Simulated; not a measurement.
`[BH3-][OH+][SiH3]`. Charge 0, multiplicity 1.

```
atom   x (Å)   y (Å)   z (Å)
  B1  -0.417   1.347   0.211
  O2  -0.184   0.052  -0.792
 Si3   0.566  -1.219   0.050
  H4  -1.567   1.259   0.567
  H5  -0.134   2.315  -0.444
  H6   0.385   1.084   1.089
  H7  -0.930  -0.134  -1.368
  H8  -0.159  -1.511   1.302
  H9   1.968  -0.820   0.265
 H10   0.472  -2.373  -0.881
```

Q: What are the harmonic wavenumbers in cm⁻¹ at PBE0-D4/def2-TZVP (finite differences of forces, unscaled)? (Estimate.)

A: Computed: 118, 169, 252, 392, 544, 671, 696, 755, 921, 934, 943, 961, 974, 1119, 1155, 1184, 1207, 2229, 2281, 2307, 2438, 2515, 2572, 3885.

Q: Is this a minimum?

A: Yes, all 24 modes are real.

Q: Give the ideal-gas thermochemistry at 298.15 K and 1 bar (rigid rotor, harmonic oscillator; point group C1, symmetry number 1).

A: Zero-point energy 186.7 kJ/mol; H(298) − E = 204.4 kJ/mol; entropy 303.6 J/(mol·K), of which translation 160.3, rotation 99.2, vibration 44.0; G(298) − E = 113.9 kJ/mol.

Wall times of runs on this molecule (10 atoms): PBE0-D4/def2-TZVP relaxation, 14 s; PBE0-D4/def2-TZVP vibrational analysis, 49 s. They ran on 4 threads of Arm Neoverse V1. The hosts were shared, and the program was a development build.
